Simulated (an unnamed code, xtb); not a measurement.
One start relaxed at several levels (xtb for GFN2-xTB, else the unnamed code in def2-TZVP; correlated levels with the program's default frozen cores; the unnamed code runs restricted): [CH3O]+ (intended: SMILES C=[OH+]), torsions set: H3-C1-O2-H5 = 60 deg.

```xyz
5

C     -0.1693    -0.0793     0.3602
O      0.2281     0.6647    -0.5247
H      0.5535    -0.7998     0.7706
H     -1.1864    -0.0808     0.7746
H      0.5740     0.2953    -1.3806
```
Charge +1, spin multiplicity 1.

Bonds are judged by distance (1.2 times the sum of covalent radii, 1.32 for bridging hydrogen, 1.5 where pieces are held stiffly; atoms across a flat four-ring of two O, N, S or halogen bridges, and doubly bridged s-block atoms, are not joined).

```tsv
level	first stationary point	lowering from it (kcal/mol)	final structure	point group	C–O bonds (Å)	C–H bonds (Å)	O–H bonds (Å)	lowest mode (cm⁻¹)	rough cost (core-s, shared machine)
GFN2-xTB	minimum	0.0	same bonds	Cs	1.222	1.098 to 1.100	0.993	1011	-
HF	minimum	0.0	same bonds	Cs	1.226	1.079 to 1.081	0.960	1047	20
MP2	minimum	0.0	same bonds	Cs	1.247	1.087 to 1.089	0.986	1048	50
CCSD(T)	minimum	0.0	same bonds	Cs	1.251	1.090 to 1.092	0.985	1032	300
```
